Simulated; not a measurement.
A run for the program: R-wB97X-V/def2-TZVPPD on C2H6O (SMILES COC) with ghost functions, monomers drawn apart or pushed together. Files ending in .json are basis or fitting sets from the Basis Set Exchange.

Input:
```yaml
crystal:
  periodic: [false, false, false]
  atoms:
    - {symbol: C, position_ang: [-1.23139977, 0.05883722, 4.64259230]}
    - {symbol: O, position_ang: [0.07048844, 0.24672733, 4.06352518]}
    - {symbol: C, position_ang: [1.08516106, -0.54113150, 4.70792260]}
    - {symbol: H, position_ang: [-1.17781861, 0.29073289, 5.70591714]}
    - {symbol: H, position_ang: [-1.56027093, -0.97053954, 4.48626380]}
    - {symbol: H, position_ang: [-1.89876357, 0.74451830, 4.13186496]}
    - {symbol: H, position_ang: [1.09573953, -0.29676130, 5.76974746]}
    - {symbol: H, position_ang: [2.02705020, -0.27333770, 4.24155819]}
    - {symbol: H, position_ang: [0.88040337, -1.60288029, 4.55634285]}
basis:
  gaussian:
    orbitals: def2-TZVPPD.json
    ghost_atoms:
      - {symbol: B, position_ang: [0.14918511, 0.22652032, 1.09459427]}
      - {symbol: H, position_ang: [1.28059298, 0.51303444, 0.80575931]}
      - {symbol: H, position_ang: [-0.68599582, 1.01994754, 0.75031255]}
      - {symbol: H, position_ang: [-0.14383264, -0.93132885, 0.90094488]}
hamiltonian:
  xc: {name: wB97X-V}
scf: {lower_state_search: off}
```

Output:

```
WARN dft: RAYON_NUM_THREADS=2 ignored (pool sized by the plan → 2); use --threads N
Functional definition: wB97X-V
these checks for a lower state are left out or cut short: stability, starts, cluster_reference, orbital_swaps, neighbouring_geometries, increment
integrals: 0.27 GiB planned
1183 factors; their error is unknown
integrals: 0.31 GiB planned
440 factors; integrals over basis functions are off by at most 2.4e-5 eV
mean field: 2.42 GiB planned
mean field evaluation 1: about -4216.1726 eV, gradient 3.6e1 eV
mean field evaluation 2: about -4216.9744 eV, gradient 3.3e1 eV
mean field evaluation 4: about -4218.7788 eV, gradient 1.4e0 eV
mean field evaluation 8: about -4218.7639 eV, gradient 6.1e-1 eV
mean field evaluation 16: about -4218.7644 eV, gradient 1.1e-5 eV
mean field -4218.76435873 eV, -155.0367306021 hartree, gradient 5.2e-6 eV, S^2 0.000000; 0 other end points of the search recorded, 0 dependent functions left out
reference -4218.76435673 eV, -155.0367305285 hartree; 13, 13 occupied and 291, 291 virtual orbitals, 1183 factors
Total energy: -4218.76435673 eV, -155.0367305285 hartree
Checks for a lower state left out: stability, starts, cluster_reference, orbital_swaps, neighbouring_geometries, increment
```

The calculation finished and met its thresholds.

Cost: roughly 8 core-seconds.
